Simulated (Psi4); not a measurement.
Pair of molecules, SMILES F with SMILES F (the first has 2 atoms); geometry from B3LYP-D3(BJ)/def2-TZVP, rigid monomers moved along the line of their centres of mass till F1···H4 is 2.07 Å.
(charge 0, multiplicity 1):
```xyz
4

F     -0.002    -0.046     0.241
H     -0.531    -0.702    -0.147
F     -0.153    -0.361     3.207
H     -0.008    -0.139     2.313
```

Calculation: SAPT0/jun-cc-pV(D+d)Z (Psi4).

Give the four SAPT terms and the total, and say what mostly holds the pair together.

electrostatics -20.9, exchange 8.2, induction -3.5, dispersion -1.8, total -18.0 kJ/mol; the largest attraction is electrostatics.
